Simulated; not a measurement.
# C5H12S (3-methyl-2-butanethiol): PBE/6-31G(d) (spherical functions)

Aim: the energy change on altering one bond length of C5H12S (3-methyl-2-butanethiol) at PBE/6-31G* (spherical functions), from 2 runs. 

The results are computed with an electronic-structure code.

40 further runs of the same task are left out: 40 set aside as unsound or not needed. Runs told in other sessions of the task aren't counted.

### 1 The structure to begin with

C5H12S has 18 atoms, charge 0, and is taken as a singlet. SMILES: `CC(C)C(C)S`. The shape is that of a PBE0-D4/def2-TZVP optimisation. This is one conformer, not always the lowest.

Some bond lengths: C1–C2 1.524 Å, C2–C3 1.523 Å, C2–C4 1.533 Å, C4–C5 1.517 Å, C4–S6 1.830 Å, C1–H7 1.091 Å, C1–H8 1.095 Å, C1–H9 1.092 Å, C2–H10 1.098 Å, C3–H11 1.095 Å, C3–H12 1.092 Å, C3–H13 1.091 Å, C4–H14 1.096 Å, C5–H15 1.092 Å, C5–H16 1.092 Å, C5–H17 1.093 Å. Some angles: C1–C2–C3 109.7°, C1–C2–C4 111.2°, C3–C2–C4 111.9°, C2–C4–C5 113.5°, C2–C4–S6 108.0°, C5–C4–S6 110.3°, C1–C2–H10 108.3°, C3–C2–H10 108.4°, C4–C2–H10 107.1°, C2–C1–H7 112.6°.

### 2 A single-point energy at PBE/6-31G(d) (spherical functions)

Contents of input.yaml:

```yaml
crystal:
  periodic: [false, false, false]
  atoms:
    - {symbol: C, position_ang: [0.196250, -0.929860, 1.453060]}
    - {symbol: C, position_ang: [0.645820, -0.071160, 0.276750]}
    - {symbol: C, position_ang: [1.739360, -0.794070, -0.498850]}
    - {symbol: C, position_ang: [-0.539830, 0.304250, -0.619850]}
    - {symbol: C, position_ang: [-1.655840, 1.017340, 0.119940]}
    - {symbol: S, position_ang: [0.091590, 1.352280, -1.980980]}
    - {symbol: H, position_ang: [-0.485240, -0.401880, 2.121190]}
    - {symbol: H, position_ang: [-0.306120, -1.837710, 1.103610]}
    - {symbol: H, position_ang: [1.061310, -1.239700, 2.043730]}
    - {symbol: H, position_ang: [1.061060, 0.865500, 0.671470]}
    - {symbol: H, position_ang: [1.353330, -1.720780, -0.935100]}
    - {symbol: H, position_ang: [2.567040, -1.057070, 0.163830]}
    - {symbol: H, position_ang: [2.141900, -0.188090, -1.312210]}
    - {symbol: H, position_ang: [-0.927340, -0.615950, -1.071100]}
    - {symbol: H, position_ang: [-2.099270, 0.370400, 0.880320]}
    - {symbol: H, position_ang: [-2.454750, 1.310700, -0.563960]}
    - {symbol: H, position_ang: [-1.280250, 1.921330, 0.605740]}
    - {symbol: H, position_ang: [-1.109040, 1.714470, -2.457550]}
basis:
  gaussian:
    orbitals: 6-31G_st_-spherical.json
hamiltonian:
  xc: {name: PBE}
accuracy: high
output:
  orbitals: {seedname: orbitals}
```

The basis set 6-31G* is read from a file made from the Basis Set Exchange's data (not shown).

Launch:

```console
dft run input.yaml --threads 1 --pin off --max-ram 3480MiB --events-out events.jsonl --progress --plain --runs-dir runs
```

Output:

```text
Warning: RAYON_NUM_THREADS=1 ignored (pool sized by the plan → 1); use --threads N
Functional definition: PBE
  name "PBE"
  parameter kappa = 0.804
  parameter beta = 0.06672455060314922
  exchange = pbe_x(kappa = kappa, mu = beta*pi^2/3)
  correlation = pbe_c(beta = beta)
2902 factors; integrals over basis functions are off by at most 4.7e-9 eV
mean field evaluation 1: about -16190.0827 eV, gradient 7.2e1 eV
mean field evaluation 2: about -16170.8771 eV, gradient 1.1e2 eV
mean field evaluation 4: about -16203.1952 eV, gradient 6.4e0 eV
mean field evaluation 8: about -16203.2653 eV, gradient 1.1e-1 eV
mean field evaluation 16: about -16203.2653 eV, gradient 6.0e-6 eV
mean field -16203.26532744 eV, -595.4590178157 hartree, gradient 8.1e-8 eV, S^2 0.000000; 0 other end points of the search recorded, 0 dependent functions left out
reference -16203.26533042 eV, -595.4590179252 hartree; 29, 29 occupied and 83, 83 virtual orbitals, 2902 factors
Total energy: -16203.26533042 eV, -595.4590179252 hartree
```

Wall time 8.7 s (1 thread of Intel Xeon 6975P-C (Granite Rapids), shared host); peak memory 0.41 GiB.

### 3 The distorted shape

Contents of job.yaml:

```yaml
basis:
  gaussian:
    orbitals: 6-31G_st_-spherical.json
crystal:
  periodic: [false, false, false]
  atoms:
    - {symbol: C, position_ang: [0.133955, -1.070379, 1.393844]}
    - {symbol: C, position_ang: [0.583525, -0.211679, 0.217534]}
    - {symbol: C, position_ang: [1.677065, -0.934589, -0.558066]}
    - {symbol: C, position_ang: [-0.602125, 0.163731, -0.679066]}
    - {symbol: C, position_ang: [-1.718135, 0.876821, 0.060724]}
    - {symbol: S, position_ang: [0.029295, 1.211761, -2.040196]}
    - {symbol: H, position_ang: [-0.547535, -0.542399, 2.061974]}
    - {symbol: H, position_ang: [-0.368415, -1.978229, 1.044394]}
    - {symbol: H, position_ang: [0.999015, -1.380219, 1.984514]}
    - {symbol: H, position_ang: [1.061060, 0.865500, 0.671470]}
    - {symbol: H, position_ang: [1.291035, -1.861299, -0.994316]}
    - {symbol: H, position_ang: [2.504745, -1.197589, 0.104614]}
    - {symbol: H, position_ang: [2.079605, -0.328609, -1.371426]}
    - {symbol: H, position_ang: [-0.989635, -0.756469, -1.130316]}
    - {symbol: H, position_ang: [-2.161565, 0.229881, 0.821104]}
    - {symbol: H, position_ang: [-2.517045, 1.170181, -0.623176]}
    - {symbol: H, position_ang: [-1.342545, 1.780811, 0.546524]}
    - {symbol: H, position_ang: [-1.171335, 1.573951, -2.516766]}
hamiltonian:
  xc: pbe
accuracy: high
output: {orbitals: {seedname: orbitals}}
```

The basis set 6-31G* is read from a file made from the Basis Set Exchange's data (not shown).

Launch:

```console
dft run job.yaml --threads 1 --pin off --max-ram 3480MiB --events-out events.jsonl --progress --plain --runs-dir runs
```

Output:

```text
Warning: RAYON_NUM_THREADS=1 ignored (pool sized by the plan → 1); use --threads N
Functional definition: PBE
  name "PBE"
  parameter kappa = 0.804
  parameter beta = 0.06672455060314922
  exchange = pbe_x(kappa = kappa, mu = beta*pi^2/3)
  correlation = pbe_c(beta = beta)
2906 factors; integrals over basis functions are off by at most 4.7e-9 eV
mean field evaluation 1: about -16189.7581 eV, gradient 7.2e1 eV
mean field evaluation 2: about -16169.4136 eV, gradient 1.1e2 eV
mean field evaluation 4: about -16202.9417 eV, gradient 6.3e0 eV
mean field evaluation 8: about -16203.0052 eV, gradient 1.2e-1 eV
mean field evaluation 16: about -16203.0052 eV, gradient 7.0e-6 eV
mean field -16203.00522946 eV, -595.4494593912 hartree, gradient 4.1e-8 eV, S^2 0.000000; 0 other end points of the search recorded, 0 dependent functions left out
reference -16203.00523246 eV, -595.4494595015 hartree; 29, 29 occupied and 83, 83 virtual orbitals, 2906 factors
Total energy: -16203.00523246 eV, -595.4494595015 hartree
```

Run time: 8.7 s. Hardware: 1 thread of Intel Xeon 6975P-C (Granite Rapids), shared host; peak memory 0.41 GiB.

### 4 Summary of results

Level: PBE/6-31G* (spherical functions).

| quantity | value |
| --- | --- |
| first shape: total energy | -595.45902 Eh |
| first shape: HOMO energy | -5.24 eV |
| first shape: LUMO energy | 0.09 eV |
| first shape: HOMO–LUMO gap | 5.33 eV |
| distorted shape: total energy | -595.44946 Eh |
| distorted shape: HOMO energy | -5.25 eV |
| distorted shape: LUMO energy | 0.07 eV |
| distorted shape: HOMO–LUMO gap | 5.32 eV |
| energy change with the C2–H10 bond stretched from 1.098 to 1.263 Å | 0.260 eV |

What this shows: With the C2–H10 bond stretched from 1.098 to 1.263 Å the energy rises by 0.26 eV (25.1 kJ/mol). The first shape isn't relaxed at this level, so the change isn't measured from a minimum.
